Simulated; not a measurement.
## How basis sets differ on C4H10S (1-butanethiol)

The species is C4H10S (15 atoms), meant as a singlet with charge 0. As SMILES, `CCCCS`. The coordinates come from a PBE0-D4/def2-TZVP relaxation. This is one conformer, not always the lowest.

Each level gives the atomisation enthalpy at 298 K (kJ/mol). The values are calculated. The thermal term (zero-point and 298 K enthalpy, harmonic and unscaled) is that of PBE0-D4/def2-TZVP; the spin-orbit lowering of the free atoms at 298 K, 1.9 kJ/mol by their spectra, is taken off.

Measured value to compare with: CRC Handbook of Chemistry and Physics gives the atomisation enthalpy at 298 K of the gas as 5412 kJ/mol.

| level | kind | program | value (kJ/mol) | computed − measured | CPU time (all runs) |
| --- | --- | --- | --- | --- | --- |
| wB97M-V/6-31G* (spherical functions) | range-separated hybrid | unnamed code | 5480 | +68 | 46 s |
| wB97M-V/def2-SV(P) | range-separated hybrid | unnamed code | 5427 | +15 | 19 s |
| wB97M-V/def2-SVP | range-separated hybrid | unnamed code | 5496 | +84 | 17 s |
| wB97M-V/def2-TZVP | range-separated hybrid | unnamed code | 5415 | +3 | 31 s |
| wB97M-V/def2-TZVPP | range-separated hybrid | unnamed code | 5429 | +17 | 38 s |

Nearest: wB97M-V/def2-TZVP (+3 kJ/mol); farthest: wB97M-V/def2-SVP (+84 kJ/mol). Times are those of the runs behind each value, whatever else they computed, on shared processors of several kinds: orders of magnitude only.

Hardware used for the timed run behind this: one thread of Intel Xeon Platinum 8259CL (Skylake/Cascade Lake). The host was shared with other jobs. The program was a development build.
